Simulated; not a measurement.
This script for an active-space calculation of OSi with the program's Python interface holds a mistake.

The script, `osi.py`:
```python
'''Active-space calculation on OSi.'''

import warnings

import dft as az
from ase import Atoms

BASIS_SET = 'cc-pVDZ'
NET_CHARGE = 1


def main() -> None:
    warnings.simplefilter('ignore', az.DeckWarning)

    atoms = Atoms(['O', 'Si'], positions=[
        (-0.65187, 0.23551, -0.32965),
        (0.65187, -0.23551, 0.32965),
    ])
    molecule = az.Crystal.molecule_from_ase(atoms)

    calculation = (
        molecule.calculation()
        .basis(gaussian=BASIS_SET)
        .charge(NET_CHARGE)
        .correlation(active_electrons=2, active_orbitals=3)
    )
    for method in ['sc_nevpt2']:
        rep = (calculation if method is None else calculation.correlation(method)).run().report
        space = rep['configurations']
        state = space['states'][0]
        print(method or 'casscf', f'total {rep["free_energy_ev"] / 27.211386246:.6f} Ha, active-space state {state["energy"]["hartree"]:.6f} Ha, mean field {rep["reference_energy_ev"] / 27.211386246:.6f} Ha')
        print('  determinants', state['n_determinants'], ' natural occupations', [round(n, 3) for n in space['natural_occupations']])
    print('effectively unpaired electrons, sum of min(n, 2 - n):', round(sum(min(n, 2 - n) for n in space['natural_occupations']), 3))


if __name__ == '__main__':
    main()
```

```console
$ python osi.py
Traceback (most recent call last):
  File "osi.py", line 37, in <module>
    main()
    ~~~~^^
  File "osi.py", line 28, in main
    rep = (calculation if method is None else calculation.correlation(method)).run().report
          ~~~~~~~~~~~~~~~~~~~~~~~~~~~~~~~~~~~~~~~~~~~~~~~~~~~~~~~~~~~~~~~~~~~~~~~~^^
  ...
dft.GaussianBasisError: 2 electrons in 3 orbitals form no window around the highest filled level of the reference
```
(Library frames cut from the traceback.)

What is wrong, and how is it mended?

The fault: the net charge is wrong for this system. The change:

```diff
--- before
+++ after
@@ -8,3 +8,2 @@
 BASIS_SET = 'cc-pVDZ'
-NET_CHARGE = 1
 
@@ -23,3 +22,2 @@
         .basis(gaussian=BASIS_SET)
-        .charge(NET_CHARGE)
         .correlation(active_electrons=2, active_orbitals=3)
```

With that change:

```console
$ python osi.py
RunWarning: the results are in doubt because another end's mean lies 0.019 eV lower, and its corrected mean 0.137 eV higher
sc_nevpt2 total -364.062216 Ha, active-space state -363.815158 Ha, mean field -363.788902 Ha
  determinants 5  natural occupations [1.944, 0.055, 0.001]
effectively unpaired electrons, sum of min(n, 2 - n): 0.112
```
(Warnings from the package without file and line.)

Reading the output:
- Total energies depend on the basis set; only differences at equal settings carry meaning.
- The geometry is a force-field or estimated start, not a minimum of this method, and the basis set is short of its limit. The active space starts as a window about the frontier orbitals and is then optimised, not chosen by chemistry.
- A lower CASSCF solution was found and passed over, so the printed active-space state isn't the lowest.
- The script silences the warnings on its input, which a real study should read.
- Wall time of the script: 1.3 s on 1 thread of Arm Neoverse V1 (shared host), peak memory 0.15 GiB.

(Lines on the test bed's own set-up are left out of the output.)
